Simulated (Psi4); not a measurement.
# U-wB97X-D/aug-pcseg-0 (density fitting) run of B2NH4 (SMILES B[N]B), part 2 of 2

Psi4 1.11.

## (3) Energy and one-electron properties at U-wB97X-D/aug-pcseg-0 (density fitting, IEF-PCM chloroform)

b2h4n.py reads:

```python
import psi4

psi4.set_memory('1600 MB')
psi4.set_num_threads(1)
psi4.set_output_file('b2h4n.out', False)

m = psi4.geometry("""
0 2
B     -1.116900     0.208400    -0.746200
N      0.009000    -0.016800    -0.009000
B      1.134500    -0.230000     0.732300
H     -1.409700    -0.541000    -1.640600
H     -1.814200     1.157300    -0.499400
H      1.422300     0.533400     1.616700
H      1.836300    -1.179100     0.500500
symmetry c1
""")

psi4.set_options({
    'basis': 'aug-pcseg-0',
    'reference': 'uks',
    'scf_type': 'df',
    'screening': 'schwarz',
    'pcm': True,
})
psi4.pcm_helper("""
  Units = Angstrom
  Medium {
    SolverType = IEFPCM
    Solvent = Chloroform
  }
  Cavity {
    Type = GePol
    RadiiSet = UFF
    Scaling = False
    Area = 0.3
    Mode = Implicit
  }
""")

result, w = psi4.energy("wb97x-d", return_wfn=True)
psi4.oeprop(w, "NO_OCCUPATIONS", "MBIS_CHARGES", title="WB97X-D")
print(f'wb97x-d energy: {result:.10f} Eh')
```

The run is started by

```
$ python b2h4n.py
```

b2h4n.out:

```text
Psi4 1.11 release

  PCM or DDX continuum solvation does not make use of molecular symmetry: further calculations in C1 point group.

   => Loading Basis Set <=

    Name: AUG-PCSEG-0
    Role: ORBITAL
    Keyword: BASIS

   => WB97X-D: Empirical Dispersion <=

    Chai and Head-Gordon Dispersion Correction

        s6 =       1.000000

         ---------------------------------------------------------
                                   SCF
                              UKS Reference
                        1 Threads,   1525 MiB Core
         ---------------------------------------------------------

  ==> Geometry <==

    Molecular point group: c1
    Full point group: C1

    Geometry (in Angstrom), charge = 0, multiplicity = 2:

       Center              X                  Y                   Z               Mass
    ------------   -----------------  -----------------  -----------------  -----------------
         B           -1.125757341601     0.220950442791    -0.738659103301    11.009305360000
         N            0.000142658399    -0.004249557209    -0.001459103301    14.003074004430
         B            1.125642658399    -0.217449557209     0.739840896699    11.009305360000
         H           -1.418557341601    -0.528449557209    -1.633059103301     1.007825032230
         H           -1.823057341601     1.169850442791    -0.491859103301     1.007825032230
         H            1.413442658399     0.545950442791     1.624240896699     1.007825032230
         H            1.827442658399    -1.166549557209     0.508040896699     1.007825032230

  Running in c1 symmetry.

  Rotational constants: A =      3.84487  B =      0.29811  C =      0.27666 [cm^-1]
  Rotational constants: A = 115266.30586  B =   8937.04642  C =   8294.01759 [MHz]
  Nuclear repulsion =   51.503670153265951

  Charge       = 0
  Multiplicity = 2
  Electrons    = 21
  Nalpha       = 11
  Nbeta        = 10

  ==> Algorithm <==

  SCF Algorithm Type is DF.
  DIIS enabled.
  MOM disabled.
  Fractional occupation disabled.
  Guess Type is SAD.
  Energy threshold   = 1.00e-06
  Density threshold  = 1.00e-06
  Integral threshold = 1.00e-12

  ==> Primary Basis <==

  Basis Set: AUG-PCSEG-0
    Blend: AUG-PCSEG-0
    Number of shells: 33
    Number of basis functions: 51
    Number of Cartesian functions: 51
    Spherical Harmonics?: true
    Max angular momentum: 1

  ==> DFT Potential <==

   => LibXC <=

    Version 7.1.2

   => Composite Functional: WB97X-D <=

    wB97X-D Hyb-GGA Exchange-Correlation Functional

    Deriv               =              1
    GGA                 =           TRUE
    Meta                =          FALSE

    Exchange Hybrid     =           TRUE
    MP2 Hybrid          =          FALSE

   => Exchange-Correlation Functionals <=

    1.0000   wB97X-D range-separated functional

   => Exact (HF) Exchange <=

    0.7780            HF,LR [omega = 0.2000]
    0.2220               HF

   => LibXC Density Thresholds  <==

    XC_HYB_GGA_XC_WB97X_D:  1.00E-14

   => Molecular Quadrature <=

    Radial Scheme          =       TREUTLER
    Pruning Scheme         =           NONE
    Nuclear Scheme         =       TREUTLER

    Blocking Scheme        =         OCTREE
    BS radius alpha        =              1
    Pruning alpha          =              1
    Radial Points          =             75
    Spherical Points       =            302
    Total Points           =         153356
    Total Blocks           =           1210
    Max Points             =            256
    Max Functions          =             51
    Weights Tolerance      =       1.00E-15

   => Loading Basis Set <=

    Name: (AUG-PCSEG-0 AUX)
    Role: JKFIT
    Keyword: DF_BASIS_SCF

  **PSI4:PCMSOLVER Interface Active**

-----------------------------------------------------------------------
   PCMSolver: An Open Source API for the Polarizable Continuum Model
                   PCMSolver undefined+0c386ac

 Source repository:
 Documentation:
 PCMSolver initialized on: Tuesday, 08 December 2026 07:48 PM
-----------------------------------------------------------------------

~~~~~~~~~~ PCMSolver ~~~~~~~~~~
Using CODATA 2010 set of constants.
Input parsing done API-side
========== Cavity
Atomic radii set:
Cavity type: GePol
Average tesserae area = 0.3 Ang^2
Solvent probe radius = 2.48 Ang
Number of spheres = 7 [initial = 7; added = 0]
Number of finite elements = 493 (3 pruned)
Number of irreducible finite elements = 493
============ Spheres list (in Angstrom)
 Sphere   on   Radius   Alpha       X            Y            Z
-------- ---- -------- ------- -----------  -----------  -----------
   1      B    2.0415   1.00     -1.125757     0.220950     -0.738659
   2      N    1.8300   1.00     0.000143     -0.004250     -0.001459
   3      B    2.0415   1.00     1.125643     -0.217450     0.739841
   4      H    1.4430   1.00     -1.418557     -0.528450     -1.633059
   5      H    1.4430   1.00     -1.823057     1.169850     -0.491859
   6      H    1.4430   1.00     1.413443     0.545950     1.624241
   7      H    1.4430   1.00     1.827443     -1.166550     0.508041
========== Static solver
Solver Type: IEFPCM, isotropic
PCM matrix hermitivitized
============ Medium
Medium initialized from solvent built-in data.
Solvent name:          Chloroform
Static  permittivity = 4.90
Optical permittivity = 2.08
Solvent radius =       2.48 Ang
.... Inside
Green's function type: vacuum
.... Outside
Green's function type: uniform dielectric
Permittivity = 4.9

  ==> Integral Setup <==

  DFHelper Memory: AOs need 0.019 GiB; user supplied 0.907 GiB.
  SCF_SUBTYPE=INCORE selected. In-core MEM_DF algorithm will be used.
  Using in-core AOs.

  ==> MemDFJK: Density-Fitted J/K Matrices <==

    J tasked:                   Yes
    K tasked:                   Yes
    wK tasked:                  Yes
    Omega:                2.000E-01
    Memory [MiB]:               929
    Algorithm:                 Core
    Schwarz Cutoff:           1E-12
    Mask sparsity (%):       0.0769
    Fitting Condition:        1E-10

   => Auxiliary Basis Set <=

  Basis Set: (AUG-PCSEG-0 AUX)
    Blend: DEF2-UNIVERSAL-JKFIT
    Number of shells: 99
    Number of basis functions: 299
    Number of Cartesian functions: 351
    Spherical Harmonics?: true
    Max angular momentum: 4

  Cached 100.0% of DFT collocation blocks in 0.210 [GiB].

  Minimum eigenvalue in the overlap matrix is 2.8949621629E-04.
  Reciprocal condition number of the overlap matrix is 3.4270781707E-05.
    Using symmetric orthogonalization.

  ==> Pre-Iterations <==

  SCF Guess: Superposition of Atomic Densities via on-the-fly atomic UHF (no occupation information).

   -------------------------
    Irrep   Nso     Nmo
   -------------------------
     A         51      51
   -------------------------
    Total      51      51
   -------------------------

  ==> Iterations <==

                           Total Energy        Delta E     RMS |[F,P]|

   @DF-UKS iter SAD:  -105.48452525653208   -1.05485e+02   0.00000e+00
   @DF-UKS iter   1:  -106.34080082195518   -8.56276e-01   1.28832e-02 ADIIS/DIIS
   @DF-UKS iter   2:  -106.30555352924867    3.52473e-02   1.39440e-02 ADIIS/DIIS
   @DF-UKS iter   3:  -106.54191404578569   -2.36361e-01   7.61315e-04 ADIIS/DIIS
   @DF-UKS iter   4:  -106.54440486311915   -2.49082e-03   3.59372e-04 ADIIS/DIIS
   @DF-UKS iter   5:  -106.54506606744403   -6.61204e-04   1.33601e-04 ADIIS/DIIS
   @DF-UKS iter   6:  -106.54520367624538   -1.37609e-04   2.30691e-05 DIIS
   @DF-UKS iter   7:  -106.54520652741066   -2.85117e-06   5.76811e-06 DIIS
   @DF-UKS iter   8:  -106.54520670770178   -1.80291e-07   9.60067e-07 DIIS
  Energy and wave function converged.

  ==> Post-Iterations <==

   Electrons on quadrature grid:
      Nalpha   =   11.0000060703 ; deviation = 6.070e-06
      Nbeta    =   10.0000090201 ; deviation = 9.020e-06
      Ntotal   =   21.0000150904 ; deviation = 1.509e-05

   @Spin Contamination Metric:   6.317517074E-03
   @S^2 Expected:                7.500000000E-01
   @S^2 Observed:                7.563175171E-01
   @S   Expected:                5.000000000E-01
   @S   Observed:                5.000000000E-01

    Orbital Energies [Eh]
    ---------------------

    Alpha Occupied:

       1A    -14.478011     2A     -6.882907     3A     -6.882804
       4A     -0.974609     5A     -0.684038     6A     -0.548827
       7A     -0.533146     8A     -0.507607     9A     -0.449391
      10A     -0.442661    11A     -0.333096

    Alpha Virtual:

      12A      0.005735    13A      0.058851    14A      0.063831
      15A      0.075269    16A      0.077799    17A      0.086681
      18A      0.102800    19A      0.105825    20A      0.121072
      21A      0.127246    22A      0.135895    23A      0.136443
      24A      0.161097    25A      0.173796    26A      0.235799
      27A      0.272509    28A      0.273659    29A      0.278288
      30A      0.280521    31A      0.318021    32A      0.323409
      33A      0.350503    34A      0.377927    35A      0.433024
      36A      0.559653    37A      0.669625    38A      0.674847
      39A      0.683989    40A      0.684910    41A      0.695861
      42A      0.828881    43A      0.973844    44A      0.987459
      45A      1.006712    46A      1.009321    47A      1.125188
      48A      1.244015    49A      1.399633    50A      1.548579
      51A      2.011458

    Beta Occupied:

       1A    -14.463413     2A     -6.884061     3A     -6.883959
       4A     -0.929781     5A     -0.673685     6A     -0.534920
       7A     -0.494260     8A     -0.486808     9A     -0.429418
      10A     -0.423513

    Beta Virtual:

      11A     -0.052396    12A      0.002037    13A      0.062537
      14A      0.065755    15A      0.078564    16A      0.082822
      17A      0.089558    18A      0.106596    19A      0.112029
      20A      0.122530    21A      0.132642    22A      0.138219
      23A      0.145707    24A      0.165848    25A      0.179195
      26A      0.238442    27A      0.277452    28A      0.280821
      29A      0.282099    30A      0.283637    31A      0.325963
      32A      0.327406    33A      0.357877    34A      0.404729
      35A      0.435971    36A      0.561148    37A      0.674998
      38A      0.676456    39A      0.682497    40A      0.686416
      41A      0.693741    42A      0.828777    43A      0.986154
      44A      0.999638    45A      1.016066    46A      1.026683
      47A      1.131893    48A      1.265793    49A      1.417481
      50A      1.607047    51A      2.023297

    Final Occupation by Irrep:
              A
    DOCC [    10 ]
    SOCC [     1 ]
    NA   [    11 ]
    NB   [    10 ]

  @DF-UKS Final Energy:  -106.54520670770178

   => Energetics <=

    Nuclear Repulsion Energy =             51.5036701532659507
    One-Electron Energy =                -243.5930221822983412
    Two-Electron Energy =                  96.6720236202225465
    DFT Exchange-Correlation Energy =     -11.1259609086357667
    Empirical Dispersion Energy =          -0.0013362682641347
    VV10 Nonlocal Energy =                  0.0000000000000000
    PCM Polarization Energy =              -0.0005811219920212
    Total Energy =                       -106.5452067077017801

  UHF NO Occupations:
  HONO-2 :    9  A 1.9990730
  HONO-1 :   10  A 1.9989492
  HONO-0 :   11  A 1.0000000
  LUNO+0 :   12  A 0.0010508
  LUNO+1 :   13  A 0.0009270
  LUNO+2 :   14  A 0.0004001
  LUNO+3 :   15  A 0.0003575

Computation Completed

Properties will be evaluated at   0.000000,   0.000000,   0.000000 [a0]

Properties computed using the SCF density matrix

 Multipole Moments:

 ------------------------------------------------------------------------------------
     Multipole            Electronic (a.u.)      Nuclear  (a.u.)        Total (a.u.)
 ------------------------------------------------------------------------------------

 L = 1.  Multiply by 2.5417464519 to convert [e a0] to [Debye]
 Dipole X            :          0.0007117           -0.0005748            0.0001369
 Dipole Y            :         -0.0134650            0.0161747            0.0027098
 Dipole Z            :         -0.0052781            0.0057804            0.0005023
 Magnitude           :                                                    0.0027593

 ------------------------------------------------------------------------------------

	total time  =          5 seconds =       0.08 minutes

Properties will be evaluated at   0.000000,   0.000000,   0.000000 [a0]

Properties computed using the WB97X-D density matrix

  ==> Computing MBIS Charges <==

  Electron Count from Grid (Expected Number): 21.00002 (21.00000)
  Difference:  0.00002

  MBIS Charges: (a.u.)
   Center  Symbol  Z      Pop.       Charge
      1       B    5    4.343073    0.656927
      2       N    7    7.685447   -0.685447
      3       B    5    4.343082    0.656918
      4       H    1    1.157139   -0.157139
      5       H    1    1.157068   -0.157068
      6       H    1    1.157074   -0.157074
      7       H    1    1.157133   -0.157133

  MBIS Dipoles: [e a0]
   Center  Symbol  Z        X           Y           Z
      1       B    5    0.072266   -0.014595    0.047304
      2       N    7    0.000251   -0.001000   -0.000690
      3       B    5   -0.072256    0.013529   -0.047612
      4       H    1   -0.015692   -0.068895   -0.073020
      5       H    1   -0.051682    0.082451    0.028856
      6       H    1    0.015216    0.070037    0.071869
      7       H    1    0.052214   -0.082705   -0.027503

  MBIS Quadrupoles: [e a0^2]
   Center  Symbol  Z      XX        XY        XZ        YY        YZ        ZZ
      1       B    5   -3.2872    0.1125   -0.1514   -3.2281   -0.1166   -3.2132
      2       N    7   -5.2244   -0.0103   -0.1250   -4.9242    0.1284   -5.0761
      3       B    5   -3.2874    0.1106   -0.1525   -3.2303   -0.1167   -3.2109
      4       H    1   -0.8675    0.0093    0.0059   -0.8724    0.0013   -0.8590
      5       H    1   -0.8599   -0.0079   -0.0024   -0.8660   -0.0073   -0.8735
      6       H    1   -0.8678    0.0093    0.0058   -0.8725    0.0014   -0.8593
      7       H    1   -0.8595   -0.0079   -0.0024   -0.8660   -0.0074   -0.8732

  MBIS Octupoles: [e a0^3]
   Center  Symbol  Z      XXX       XXY       XXZ       XYY       XYZ       XZZ       YYY       YYZ       YZZ       ZZZ
      1       B    5    0.1762   -0.0366    0.0163    0.1177    0.0307    0.0676   -0.0684    0.0594    0.0315    0.1589
      2       N    7    0.0002   -0.0015   -0.0011    0.0008   -0.0004    0.0005   -0.0036   -0.0023   -0.0015   -0.0010
      3       B    5   -0.1753    0.0359   -0.0174   -0.1182   -0.0301   -0.0663    0.0637   -0.0607   -0.0327   -0.1611
      4       H    1    0.0145   -0.0359   -0.0306    0.0306    0.0011   -0.0133   -0.0889   -0.0305   -0.0334   -0.0504
      5       H    1   -0.0334    0.0391    0.0039   -0.0147    0.0097    0.0045    0.0789    0.0380    0.0426    0.0614
      6       H    1   -0.0153    0.0367    0.0298   -0.0309   -0.0005    0.0132    0.0898    0.0299    0.0333    0.0486
      7       H    1    0.0343   -0.0391   -0.0031    0.0146   -0.0097   -0.0036   -0.0805   -0.0381   -0.0424   -0.0596

  MBIS Radial Moments:
   Center  Symbol  Z      [a0^2]      [a0^3]      [a0^4]
      1       B    5    9.728582   25.828528   84.250977
      2       N    7   15.224658   34.023311   91.483697
      3       B    5    9.728587   25.828530   84.251060
      4       H    1    2.598962    5.574827   14.396717
      5       H    1    2.599346    5.576489   14.403987
      6       H    1    2.599607    5.577327   14.406886
      7       H    1    2.598729    5.574093   14.394219

  MBIS Valence Widths: [a0]
   Center  Symbol  Z     Width
      1       B    5    0.554045
      2       N    7    0.461504
      3       B    5    0.554043
      4       H    1    0.435554
      5       H    1    0.435594
      6       H    1    0.435614
      7       H    1    0.435536

  MBIS Valence Charges: (a.u.)
   Center  Symbol  Z     Charge
      1       B    5   -2.642535
      2       N    7   -6.032397
      3       B    5   -2.642546
      4       H    1   -1.157139
      5       H    1   -1.157068
      6       H    1   -1.157074
      7       H    1   -1.157133
  Natural Orbital Occupations:

  Alpha Occupations:
  HONO-2 :    9  A    1.000
  HONO-1 :   10  A    1.000
  HONO-0 :   11  A    1.000
  LUNO+0 :   12  A    0.000
  LUNO+1 :   13  A    0.000
  LUNO+2 :   14  A    0.000
  LUNO+3 :   15  A    0.000

  Beta Occupations:
  HONO-2 :    8  A    1.000
  HONO-1 :    9  A    1.000
  HONO-0 :   10  A    1.000
  LUNO+0 :   11  A    0.000
  LUNO+1 :   12  A    0.000
  LUNO+2 :   13  A    0.000
  LUNO+3 :   14  A    0.000

  Total Occupations:
  HONO-2 :    8  A    2.000
  HONO-1 :    9  A    2.000
  HONO-0 :   10  A    2.000
  LUNO+0 :   11  A    1.000
  LUNO+1 :   12  A    0.000
  LUNO+2 :   13  A    0.000
  LUNO+3 :   14  A    0.000
```

The script printed:

```text
wb97x-d energy: -106.5452067077 Eh
```

It took 11 s on 1 thread of Intel Xeon Platinum 8559C (Emerald Rapids), shared host; peak memory 0.44 GiB.

Atomic charges (e):

```csv
atom,MBIS
B1,+0.657
N2,-0.685
B3,+0.657
H4,-0.157
H5,-0.157
H6,-0.157
H7,-0.157
```

## (4) Outcome

What follows sums up all 2 parts.

At U-wB97X-D/aug-pcseg-0 (density fitting):

| quantity | value |
| --- | --- |
| gas phase: total energy | -106.54464 Eh |
| gas phase: dipole moment | 0.01 D |
| gas phase: HOMO energy (highest over α and β) | -9.13 eV |
| gas phase: LUMO energy (lowest over α and β) | -1.48 eV |
| gas phase: dispersion energy | -3.51 kJ/mol |
| gas phase: ⟨S²⟩ | 0.756 |
| IEF-PCM, chloroform: total energy | -106.54521 Eh |
| IEF-PCM, chloroform: dipole moment | 0.01 D |
| IEF-PCM, chloroform: HOMO energy (highest over α and β) | -9.06 eV |
| IEF-PCM, chloroform: LUMO energy (lowest over α and β) | -1.43 eV |
| IEF-PCM, chloroform: dispersion energy | -3.51 kJ/mol |
| IEF-PCM, chloroform: solvent term in the energy | -1.5 kJ/mol |
| IEF-PCM, chloroform: ⟨S²⟩ | 0.756 |
| energy change from gas to solvent at fixed shape | -0.015 eV |

**Reading.** The solvent model (IEF-PCM, chloroform) lowers the energy by 0.02 eV (−1.5 kJ/mol) at the same shape. It holds the electrostatic part alone, without cavity or dispersion terms.
